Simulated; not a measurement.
**C2H6O + H2: molecular dynamics**

The plan is to follow the two partners and see whether they stay together, part or react. The start is relaxed first. Runs: 150 steps of 0.5 fs at constant energy, with velocities drawn for 100 K; 150 steps of 0.25 fs at constant energy (fourth-order Milne integrator), with velocities drawn for 200 K. SMILES of the start: COC.[H][H].

Method: RKS PBE0/6-31G*.

### 1 Starting point

Bond lengths: C1–O2 1.404 Å, O2–C3 1.404 Å, C1–H4 1.097 Å, C1–H5 1.088 Å, C1–H6 1.097 Å, C3–H7 1.098 Å, C3–H8 1.088 Å, C3–H9 1.098 Å. Angles: C1–O2–C3 112.9°, O2–C1–H4 111.3°, O2–C1–H5 106.7°, O2–C1–H6 111.3°, H4–C1–H5 109.3°, H4–C1–H6 108.7°, H5–C1–H6 109.5°, O2–C3–H7 111.3°, O2–C3–H8 106.7°, O2–C3–H9 111.3°, H7–C3–H8 109.4°, H7–C3–H9 108.6°, H8–C3–H9 109.5°.

Structure file:

```xyz
11

C    -1.0364   -0.1323   -0.0547
O    -0.0492    0.7676   -0.4863
C     0.8832    0.1800   -1.3554
H    -1.6268   -0.5111   -0.8987
H    -1.6873    0.4181    0.6220
H    -0.5946   -0.9852    0.4756
H     0.3922   -0.2351   -2.2452
H     1.5712    0.9679   -1.6561
H     1.4419   -0.6228   -0.8567
H     0.5295   -0.2062    3.4298
H     0.1764    0.3589    3.0257
```

### 2 Preparing the start

The input, input.yaml:

```yaml
crystal:
  periodic: [false, false, false]
  atoms:
    - { symbol: C, position_ang: [-1.0364, -0.1323, -0.0547] }
    - { symbol: O, position_ang: [-0.0492, 0.7676, -0.4863] }
    - { symbol: C, position_ang: [0.8832, 0.18, -1.3554] }
    - { symbol: H, position_ang: [-1.6268, -0.5111, -0.8987] }
    - { symbol: H, position_ang: [-1.6873, 0.4181, 0.622] }
    - { symbol: H, position_ang: [-0.5946, -0.9852, 0.4756] }
    - { symbol: H, position_ang: [0.3922, -0.2351, -2.2452] }
    - { symbol: H, position_ang: [1.5712, 0.9679, -1.6561] }
    - { symbol: H, position_ang: [1.4419, -0.6228, -0.8567] }
    - { symbol: H, position_ang: [0.5295, -0.2062, 3.4298] }
    - { symbol: H, position_ang: [0.1764, 0.3589, 3.0257] }
basis:
  gaussian: { orbitals: "6-31G*" }
hamiltonian:
  xc: pbe0
relax:
  f_tol: 0.02
  max_steps: 40
scf:
  lower_state_search: "off"
```

Started as:

```
dft run input.yaml --threads 1 --pin off --max-ram 2048MiB --backend cpu --events-out ev --progress --plain --runs-dir out
```

The log of the run, shortened:

```text
Warning: RAYON_NUM_THREADS=1 ignored (pool sized by the plan → 1); use --threads N
[...]
Functional definition: PBE0
[...]
748 factors; integrals over basis functions are off by at most 3.2e-4 eV
[...]
mean field -4245.01775158 eV, -156.0015249941 hartree, gradient 4.2e-6 eV, S^2 0.000000; 0 other end points of the search recorded, 0 dependent functions left out
[...]
reference -4245.01776867 eV, -156.0015256223 hartree; 14, 14 occupied and 47, 47 virtual orbitals, 748 factors
relax step   1: F+E_penalty+E_count = -4245.01775158 eV  Δ(F+E_penalty+E_count) = +0.000e0 eV  max|allowed force component| = 8.479e-1 eV/Å  Δτ_max = 0.0000 Å  (13 SCF iters, accepted)
[...]
relax step   3: F+E_penalty+E_count = -4245.04830843 eV  Δ(F+E_penalty+E_count) = -2.330e-3 eV  max|allowed force component| = 4.690e-2 eV/Å  Δτ_max = 0.0568 Å  (18 SCF iters, accepted)
[...]
relax step   5: F+E_penalty+E_count = -4245.05140571 eV  Δ(F+E_penalty+E_count) = -3.097e-3 eV  max|allowed force component| = 2.870e-2 eV/Å  Δτ_max = 0.0907 Å  (17 SCF iters, accepted)
[...]
relax step   7: F+E_penalty+E_count = -4245.05645361 eV  Δ(F+E_penalty+E_count) = -2.277e-3 eV  max|allowed force component| = 5.199e-1 eV/Å  Δτ_max = 0.1483 Å  (17 SCF iters, accepted)
[...]
relax step   9: F+E_penalty+E_count = -4245.07880305 eV  Δ(F+E_penalty+E_count) = -1.175e-2 eV  max|allowed force component| = 3.123e-1 eV/Å  Δτ_max = 0.1937 Å  (17 SCF iters, accepted)
[...]
relax step  10: F+E_penalty+E_count = -4245.07204849 eV  Δ(F+E_penalty+E_count) = +6.755e-3 eV  max|allowed force component| = 5.055e-1 eV/Å  Δτ_max = 0.1530 Å  (17 SCF iters, rejected (line search))
[...]
relax step  11: F+E_penalty+E_count = -4245.08619654 eV  Δ(F+E_penalty+E_count) = -7.393e-3 eV  max|allowed force component| = 9.247e-2 eV/Å  Δτ_max = 0.0738 Å  (17 SCF iters, accepted)
[...]
748 factors; integrals over basis functions are off by at most 4.0e-4 eV
mean field -4245.08931685 eV, -156.0041549695 hartree, gradient 1.3e-6 eV, S^2 0.000000; 0 other end points of the search recorded, 0 dependent functions left out
```

### 3 More of the same log: start relaxed

The log, continued, shortened:

```text
[...]
reference -4245.08933332 eV, -156.0041555747 hartree; 14, 14 occupied and 47, 47 virtual orbitals, 748 factors
relax step  12: F+E_penalty+E_count = -4245.08931685 eV  Δ(F+E_penalty+E_count) = -3.120e-3 eV  max|allowed force component| = 5.740e-2 eV/Å  Δτ_max = 0.0974 Å  (17 SCF iters, accepted)
[...]
relax step  14: F+E_penalty+E_count = -4245.09285171 eV  Δ(F+E_penalty+E_count) = -1.531e-3 eV  max|allowed force component| = 1.329e-1 eV/Å  Δτ_max = 0.0532 Å  (17 SCF iters, accepted)
[...]
relax step  16: F+E_penalty+E_count = -4245.09460850 eV  Δ(F+E_penalty+E_count) = -5.136e-4 eV  max|allowed force component| = 3.447e-2 eV/Å  Δτ_max = 0.0755 Å  (17 SCF iters, accepted)
[...]
relax step  18: F+E_penalty+E_count = -4245.09484017 eV  Δ(F+E_penalty+E_count) = -2.317e-4 eV  max|allowed force component| = 5.296e-2 eV/Å  Δτ_max = 0.0544 Å  (17 SCF iters, accepted)
[...]
Atom 2 at     0.871620     0.168377    -0.948185 Å, force     0.005235     0.001820    -0.006076 eV/Å
Atom 3 at    -1.694455    -0.325161    -1.146801 Å, force     0.003805     0.001136     0.008317 eV/Å
Atom 4 at    -2.000788     0.073876     0.567368 Å, force     0.002601    -0.000228    -0.002520 eV/Å
Atom 5 at    -0.980539    -1.329792     0.145623 Å, force    -0.000088     0.004326    -0.001739 eV/Å
Atom 6 at     0.533139     0.166208    -1.997468 Å, force     0.002512     0.000484     0.011901 eV/Å
Atom 7 at     1.688704     0.886533    -0.840949 Å, force    -0.008340    -0.007613    -0.000204 eV/Å
Atom 8 at     1.247541    -0.839053    -0.705701 Å, force    -0.000629     0.005559    -0.001952 eV/Å
Atom 9 at     1.008165     0.421106     2.913087 Å, force    -0.003341     0.002027    -0.009113 eV/Å
Atom 10 at     0.731623     0.512820     2.226283 Å, force     0.003376    -0.001980     0.009029 eV/Å
Dipole moment:    -0.036131    -0.220636    -0.222142 e Å
Checks for a lower state left out: stability, starts, cluster_reference, orbital_swaps, neighbouring_geometries, increment
```

Run time: 27 s. Hardware: 1 thread of Arm Neoverse V2, shared host; peak memory 0.11 GiB.

Relaxation path:

| step | energy from step 1 (eV) | largest force component (eV/Å) |
| --- | --- | --- |
| 1 | 0.0000 | 0.8479 |
| 2 | -0.0282 | 0.1278 |
| 3 | -0.0306 | 0.0469 |
| 4x | -0.0242 | 0.6609 |
| 5 | -0.0337 | 0.0287 |
| 6 | -0.0364 | 0.2172 |
| 7 | -0.0387 | 0.5199 |
| 8 | -0.0493 | 0.4106 |
| 9 | -0.0611 | 0.3123 |
| 10x | -0.0543 | 0.5055 |
| 11 | -0.0684 | 0.0925 |
| 12 | -0.0716 | 0.0574 |
| 13 | -0.0736 | 0.2531 |
| 14 | -0.0751 | 0.1329 |
| 15 | -0.0763 | 0.0146 |
| 16 | -0.0769 | 0.0345 |
| 17x | -0.0766 | 0.1726 |
| 18 | -0.0771 | 0.0530 |
| 19 | -0.0772 | 0.0274 |
| 20 | -0.0772 | 0.0119 |

Step 1 is the start. 3 steps were tried and not accepted (marked x).

After: Bond lengths: C1–O2 1.402 Å, O2–C3 1.401 Å, C1–H4 1.102 Å, C1–H5 1.093 Å, C1–H6 1.102 Å, C3–H7 1.103 Å, C3–H8 1.093 Å, C3–H9 1.102 Å. Angles: C1–O2–C3 111.9°, O2–C1–H4 111.6°, O2–C1–H5 107.4°, O2–C1–H6 111.8°, H4–C1–H5 108.9°, H4–C1–H6 108.2°, H5–C1–H6 108.9°, O2–C3–H7 111.6°, O2–C3–H8 107.4°, O2–C3–H9 111.8°, H7–C3–H8 108.9°, H7–C3–H9 108.2°, H8–C3–H9 108.9°.

### 4 Run 1

150 steps of 0.5 fs at constant energy, with velocities drawn for 100 K, from the relaxed start.

The input, input.yaml:

```yaml
crystal:
  periodic: [false, false, false]
  atoms:
    - { symbol: C, position_ang: [-1.253267, -0.299856, -0.136836] }
    - { symbol: O, position_ang: [-0.151643, 0.564743, -0.076421] }
    - { symbol: C, position_ang: [0.87162, 0.168377, -0.948185] }
    - { symbol: H, position_ang: [-1.694455, -0.325161, -1.146801] }
    - { symbol: H, position_ang: [-2.000788, 0.073876, 0.567368] }
    - { symbol: H, position_ang: [-0.980539, -1.329792, 0.145623] }
    - { symbol: H, position_ang: [0.533139, 0.166208, -1.997468] }
    - { symbol: H, position_ang: [1.688704, 0.886533, -0.840949] }
    - { symbol: H, position_ang: [1.247541, -0.839053, -0.705701] }
    - { symbol: H, position_ang: [1.008165, 0.421106, 2.913087] }
    - { symbol: H, position_ang: [0.731623, 0.51282, 2.226283] }
basis:
  gaussian: { orbitals: "6-31G*" }
hamiltonian:
  xc: pbe0
md:
  timestep: 0.5
  n_steps: 150
  ensemble: nve
  temperature: 100.0
  initial_velocities: maxwell_boltzmann
  seed: 311772
scf:
  lower_state_search: "off"
```

Started as:

```
dft run input.yaml --threads 1 --pin off --max-ram 2048MiB --backend cpu --events-out ev --progress --plain --runs-dir out
```

The log of the run, shortened:

```text
Warning: RAYON_NUM_THREADS=1 ignored (pool sized by the plan → 1); use --threads N
[...]
Functional definition: PBE0
[...]
750 factors; integrals over basis functions are off by at most 7.7e-4 eV
[...]
mean field -4245.09499576 eV, -156.0043636653 hartree, gradient 6.2e-7 eV, S^2 0.000000; 0 other end points of the search recorded, 0 dependent functions left out
[...]
reference -4245.09501291 eV, -156.0043642956 hartree; 14, 14 occupied and 47, 47 virtual orbitals, 750 factors
md step     0: t =     0.00 fs  T =   100.0 K  F+E_penalty+E_count = -4245.09499576 eV  E_kin = 0.116334 eV  conserved = -4244.97866176 eV  (14 SCF iters)
[...]
md step    18: t =     9.00 fs  T =    63.1 K  F+E_penalty+E_count = -4245.05166051 eV  E_kin = 0.073446 eV  conserved = -4244.97821488 eV  (13 SCF iters)
[...]
md step    36: t =    18.00 fs  T =    56.1 K  F+E_penalty+E_count = -4245.04348295 eV  E_kin = 0.065270 eV  conserved = -4244.97821293 eV  (13 SCF iters)
[...]
md step    54: t =    27.00 fs  T =    62.4 K  F+E_penalty+E_count = -4245.05103747 eV  E_kin = 0.072538 eV  conserved = -4244.97849941 eV  (13 SCF iters)
[...]
md step    72: t =    36.00 fs  T =    51.1 K  F+E_penalty+E_count = -4245.03757116 eV  E_kin = 0.059412 eV  conserved = -4244.97815963 eV  (13 SCF iters)
md step    73: t =    36.50 fs  T =    52.7 K  F+E_penalty+E_count = -4245.03958665 eV  E_kin = 0.061320 eV  conserved = -4244.97826664 eV  (13 SCF iters)
md step    74: t =    37.00 fs  T =    55.4 K  F+E_penalty+E_count = -4245.04278591 eV  E_kin = 0.064396 eV  conserved = -4244.97838996 eV  (13 SCF iters)
```

### 5 More of the same log: dynamics from the start

Output, continued, shortened:

```text
md step    75: t =    37.50 fs  T =    57.4 K  F+E_penalty+E_count = -4245.04523478 eV  E_kin = 0.066757 eV  conserved = -4244.97847789 eV  (13 SCF iters)
[...]
md step    94: t =    47.00 fs  T =    45.1 K  F+E_penalty+E_count = -4245.03058169 eV  E_kin = 0.052419 eV  conserved = -4244.97816256 eV  (12 SCF iters)
[...]
md step   113: t =    56.50 fs  T =    57.1 K  F+E_penalty+E_count = -4245.04474210 eV  E_kin = 0.066454 eV  conserved = -4244.97828805 eV  (13 SCF iters)
[...]
md step   132: t =    66.00 fs  T =    72.4 K  F+E_penalty+E_count = -4245.06273782 eV  E_kin = 0.084196 eV  conserved = -4244.97854185 eV  (19 SCF iters)
[...]
md step   149: t =    74.50 fs  T =    40.7 K  F+E_penalty+E_count = -4245.02558823 eV  E_kin = 0.047321 eV  conserved = -4244.97826748 eV  (13 SCF iters)
[...]
Atom 2 at     0.893500     0.161057    -0.798336 Å, force    -0.154755     0.019848     0.513550 eV/Å
Atom 3 at    -1.612139    -0.352652    -1.334544 Å, force    -0.143497    -0.022225    -0.274487 eV/Å
Atom 4 at    -2.191149     0.032455     0.309777 Å, force     0.248447    -0.014441    -0.008287 eV/Å
Atom 5 at    -1.039822    -1.351167     0.033247 Å, force    -0.323438     0.447600    -0.069146 eV/Å
Atom 6 at     0.694475     0.136769    -1.868804 Å, force     0.069105     0.135804    -0.442424 eV/Å
Atom 7 at     1.690249     0.863719    -0.550584 Å, force     0.051773     0.112924    -0.209048 eV/Å
Atom 8 at     1.234170    -0.840568    -0.503713 Å, force    -0.041810    -0.182650     0.105529 eV/Å
Atom 9 at     2.241661     0.627795     2.714620 Å, force     0.005559    -0.005261     0.006691 eV/Å
Atom 10 at     1.615036     0.612960     2.314577 Å, force    -0.037258     0.007798    -0.029002 eV/Å
Dipole moment:    -0.019562    -0.235229    -0.179735 e Å
Checks for a lower state left out: stability, starts, cluster_reference, orbital_swaps, neighbouring_geometries, increment
```

Run time: 3 min. Hardware: 1 thread of Arm Neoverse V2, shared host; peak memory 0.1 GiB.

### 6 What the atoms did

The trajectory, every 11 steps (energies from step 0):

| time (fs) | T (K) | potential energy change (meV/atom) | total energy change (meV/atom) | closest contact of the partners (Å) |
| --- | --- | --- | --- | --- |
| 0.0 | 100 | 0.0 | 0.00 | 2.47 |
| 5.5 | 61 | 4.1 | 0.02 | 2.51 |
| 11.0 | 88 | 1.2 | 0.00 | 2.57 |
| 16.5 | 68 | 3.4 | 0.02 | 2.63 |
| 22.0 | 79 | 2.2 | 0.01 | 2.69 |
| 27.5 | 61 | 4.2 | 0.02 | 2.74 |
| 33.0 | 77 | 2.4 | 0.01 | 2.79 |
| 38.5 | 56 | 4.7 | 0.02 | 2.83 |
| 44.0 | 71 | 3.0 | 0.01 | 2.86 |
| 49.5 | 50 | 5.3 | 0.02 | 2.91 |
| 55.0 | 74 | 2.7 | 0.01 | 2.95 |
| 60.5 | 41 | 6.3 | 0.02 | 2.98 |
| 66.0 | 72 | 2.9 | 0.01 | 3.00 |
| 71.5 | 43 | 6.1 | 0.02 | 2.90 |
| 75.0 | 47 | 5.6 | 0.03 | 2.88 |

time (fs), T (K) and a bar:
```
      0.0        100 ##############################
      3.5         63 #############
      6.5         55 #########
     10.0         79 #####################
     13.0         71 #################
     16.5         68 ###############
     19.5         57 ##########
     23.0         71 #################
     26.0         59 ###########
     29.5         50 #######
     32.5         77 ###################
     36.0         51 ########
     39.0         53 ########
     42.5         64 ##############
     45.5         55 ##########
     49.0         52 ########
     52.0         49 #######
     55.5         70 ################
     58.5         44 ####
     62.0         34 
     65.0         69 ################
     68.5         52 ########
     71.5         43 ####
     75.0         47 ######
```

### 7 Frames from the trajectory

Positions (Å) and forces (eV/Å):

```xyz
11
time_fs=9.5 T=71 dE=0.0337
C    -1.273   -0.305   -0.161    0.450   -0.166    0.647
O    -0.169    0.565   -0.067    0.477   -0.353   -0.529
C     0.889    0.171   -0.942   -0.706   -0.073    0.732
H    -1.686   -0.336   -1.170   -0.063   -0.057   -0.358
H    -2.028    0.107    0.511   -0.094   -0.116    0.041
H    -1.021   -1.349    0.164   -0.123    0.578   -0.216
H     0.532    0.121   -1.974    0.064    0.143   -0.263
H     1.696    0.895   -0.829   -0.022    0.146   -0.091
H     1.274   -0.822   -0.672    0.028   -0.098    0.051
H     1.195    0.435    2.926    0.129   -0.036    0.256
H     0.873    0.542    2.271   -0.140    0.033   -0.270
11
time_fs=19.0 T=54 dE=0.0536
C    -1.284   -0.293   -0.177    0.601   -1.109    0.509
O    -0.168    0.551   -0.079   -0.676    0.255    0.445
C     0.872    0.171   -0.908    0.441    0.117   -0.351
H    -1.637   -0.362   -1.201   -0.240    0.045   -0.535
H    -2.088    0.079    0.458    0.088    0.206    0.077
H    -1.037   -1.347    0.153   -0.158    0.787   -0.194
H     0.593    0.148   -1.966   -0.330   -0.228   -0.247
H     1.639    0.940   -0.846    0.238    0.054    0.296
H     1.298   -0.802   -0.631    0.054   -0.125    0.021
H     1.384    0.454    2.937   -0.037    0.017   -0.064
H     1.003    0.563    2.304    0.020   -0.019    0.042
11
time_fs=28.0 T=58 dE=0.0495
C    -1.285   -0.298   -0.201    0.120   -0.395    0.398
O    -0.189    0.548   -0.076    0.219    0.299    0.147
C     0.878    0.175   -0.898   -0.085   -0.300    0.311
H    -1.633   -0.347   -1.238   -0.103   -0.130   -0.227
H    -2.070    0.141    0.415   -0.183   -0.161    0.085
H    -1.041   -1.327    0.160   -0.256    0.363   -0.197
H     0.540    0.076   -1.942    0.286    0.252   -0.103
H     1.640    0.937   -0.744    0.126    0.116   -0.418
H     1.317   -0.794   -0.602   -0.101   -0.041    0.033
H     1.558    0.478    2.936   -0.181    0.044   -0.251
H     1.119    0.575    2.331    0.157   -0.046    0.222
11
time_fs=37.5 T=57 dE=0.0498
C    -1.296   -0.306   -0.221   -0.324    0.142   -0.118
O    -0.203    0.558   -0.067    0.353   -0.112   -0.395
C     0.887    0.170   -0.877   -0.212    0.037   -0.358
H    -1.641   -0.382   -1.270    0.151    0.123    0.118
H    -2.112    0.101    0.379   -0.053    0.093    0.024
H    -1.112   -1.326    0.134    0.301   -0.176    0.076
H     0.617    0.119   -1.955   -0.183   -0.202    0.335
H     1.669    0.935   -0.836   -0.068   -0.039    0.458
H     1.286   -0.808   -0.559    0.060    0.133   -0.108
H     1.726    0.510    2.914   -0.020    0.003   -0.020
H     1.237    0.580    2.356   -0.005   -0.004   -0.009
11
time_fs=47.0 T=45 dE=0.0644
C    -1.316   -0.312   -0.233    0.557    0.990   -0.861
O    -0.204    0.563   -0.072   -0.645   -0.259    0.133
C     0.884    0.169   -0.860    0.002   -0.178   -0.050
H    -1.595   -0.365   -1.314   -0.026   -0.027    0.503
H    -2.158    0.079    0.342    0.107    0.052    0.035
H    -1.055   -1.301    0.102    0.023   -0.798    0.277
H     0.586    0.076   -1.929    0.298    0.214    0.297
H     1.663    0.927   -0.706   -0.132   -0.105   -0.304
H     1.304   -0.810   -0.550   -0.155    0.110    0.003
H     1.879    0.544    2.878    0.196   -0.017    0.193
H     1.348    0.583    2.369   -0.225    0.018   -0.225
11
time_fs=56.0 T=64 dE=0.0419
C    -1.295   -0.304   -0.253   -0.990    0.284   -0.517
O    -0.229    0.558   -0.075    0.448    0.259   -0.058
C     0.877    0.163   -0.835    0.311    0.314   -0.140
H    -1.620   -0.369   -1.323    0.180    0.068    0.465
H    -2.130    0.093    0.337    0.017   -0.079   -0.068
H    -1.079   -1.310    0.088    0.178   -0.610    0.196
H     0.643    0.120   -1.916   -0.042   -0.062    0.157
H     1.655    0.924   -0.691   -0.064   -0.178    0.025
H     1.266   -0.819   -0.518   -0.009    0.002   -0.032
H     2.013    0.575    2.837    0.014   -0.005    0.015
H     1.440    0.587    2.363   -0.043    0.007   -0.043
11
time_fs=65.5 T=72 dE=0.0324
C    -1.306   -0.312   -0.269   -0.455    0.071    0.045
O    -0.237    0.563   -0.079    0.156    0.137    0.066
C     0.882    0.165   -0.813    0.159    0.057    0.019
H    -1.620   -0.356   -1.331    0.059   -0.012    0.178
H    -2.139    0.076    0.332    0.041   -0.085   -0.126
H    -1.085   -1.337    0.072    0.093    0.015   -0.043
H     0.669    0.129   -1.887   -0.061   -0.013   -0.228
H     1.687    0.891   -0.648   -0.109   -0.050    0.095
H     1.222   -0.831   -0.502    0.147   -0.122    0.019
H     2.139    0.604    2.783   -0.257   -0.009   -0.182
H     1.529    0.597    2.342    0.227    0.011    0.156
11
time_fs=75.0 T=47 dE=0.0616
C    -1.335   -0.319   -0.279    0.985   -0.044    0.347
O    -0.239    0.574   -0.080   -0.659   -0.455    0.059
C     0.893    0.161   -0.798   -0.155    0.020    0.513
H    -1.612   -0.353   -1.335   -0.143   -0.022   -0.275
H    -2.191    0.033    0.310    0.248   -0.014   -0.008
H    -1.040   -1.351    0.033   -0.323    0.448   -0.069
H     0.695    0.137   -1.869    0.069    0.136   -0.442
H     1.690    0.864   -0.551    0.052    0.113   -0.209
H     1.234   -0.841   -0.504   -0.042   -0.183    0.105
H     2.242    0.628    2.715    0.006   -0.005    0.007
H     1.615    0.613    2.315   -0.037    0.008   -0.029
```

On run 1: The temperature starts at 100 K and averages 52 K in the second half, where it ranges from 31 to 76 K. About half is expected from a start at a minimum: kinetic energy passes into potential energy until both shares match. The total energy strays from its start by at most 0.05 meV/atom, 0.8 % of the mean kinetic energy, which is good for a step of 0.5 fs. No bond forms or breaks. The partners' closest contact goes from 2.47 to 2.88 Å; so short a run doesn't show whether they stay bound.

### 8 Run 2

150 steps of 0.25 fs at constant energy (fourth-order milne integrator), with velocities drawn for 200 K, starting from the last frame of an earlier run, with new velocities.

The input, input.yaml:

```yaml
crystal:
  periodic: [false, false, false]
  atoms:
    - { symbol: C, position_ang: [-1.334531, -0.318919, -0.278709] }
    - { symbol: O, position_ang: [-0.239313, 0.574295, -0.079456] }
    - { symbol: C, position_ang: [0.8935, 0.161057, -0.798336] }
    - { symbol: H, position_ang: [-1.612139, -0.352652, -1.334544] }
    - { symbol: H, position_ang: [-2.191149, 0.032455, 0.309777] }
    - { symbol: H, position_ang: [-1.039822, -1.351167, 0.033247] }
    - { symbol: H, position_ang: [0.694475, 0.136769, -1.868804] }
    - { symbol: H, position_ang: [1.690249, 0.863719, -0.550584] }
    - { symbol: H, position_ang: [1.23417, -0.840568, -0.503713] }
    - { symbol: H, position_ang: [2.241661, 0.627795, 2.71462] }
    - { symbol: H, position_ang: [1.615036, 0.61296, 2.314577] }
basis:
  gaussian: { orbitals: "6-31G*" }
hamiltonian:
  xc: pbe0
md:
  timestep: 0.25
  n_steps: 150
  ensemble: nve_milne
  temperature: 200.0
  initial_velocities: maxwell_boltzmann
  seed: 567631
scf:
  lower_state_search: "off"
```

Started as:

```
dft run input.yaml --threads 1 --pin off --max-ram 2048MiB --backend cpu --events-out ev --progress --plain --runs-dir out
```

The log of the run, shortened:

```text
Warning: RAYON_NUM_THREADS=1 ignored (pool sized by the plan → 1); use --threads N
[...]
Functional definition: PBE0
[...]
749 factors; integrals over basis functions are off by at most 4.0e-4 eV
[...]
mean field -4245.03333798 eV, -156.0020977840 hartree, gradient 3.6e-6 eV, S^2 0.000000; 0 other end points of the search recorded, 0 dependent functions left out
[...]
reference -4245.03335470 eV, -156.0020983982 hartree; 14, 14 occupied and 47, 47 virtual orbitals, 749 factors
md step     0: t =     0.00 fs  T =   200.0 K  F+E_penalty+E_count = -4245.03333798 eV  E_kin = 0.232668 eV  conserved = -4244.80066999 eV  (13 SCF iters)
[...]
md step    18: t =     4.50 fs  T =   100.6 K  F+E_penalty+E_count = -4244.91768190 eV  E_kin = 0.117018 eV  conserved = -4244.80066359 eV  (13 SCF iters)
[...]
md step    36: t =     9.00 fs  T =   138.4 K  F+E_penalty+E_count = -4244.96171200 eV  E_kin = 0.161045 eV  conserved = -4244.80066670 eV  (13 SCF iters)
[...]
md step    54: t =    13.50 fs  T =   127.0 K  F+E_penalty+E_count = -4244.94844327 eV  E_kin = 0.147777 eV  conserved = -4244.80066652 eV  (12 SCF iters)
[...]
md step    72: t =    18.00 fs  T =    69.4 K  F+E_penalty+E_count = -4244.88135239 eV  E_kin = 0.080688 eV  conserved = -4244.80066486 eV  (13 SCF iters)
md step    73: t =    18.25 fs  T =    66.9 K  F+E_penalty+E_count = -4244.87846474 eV  E_kin = 0.077799 eV  conserved = -4244.80066539 eV  (12 SCF iters)
md step    74: t =    18.50 fs  T =    65.7 K  F+E_penalty+E_count = -4244.87705995 eV  E_kin = 0.076395 eV  conserved = -4244.80066537 eV  (13 SCF iters)
```

(Part 1 of 2 ends here.)
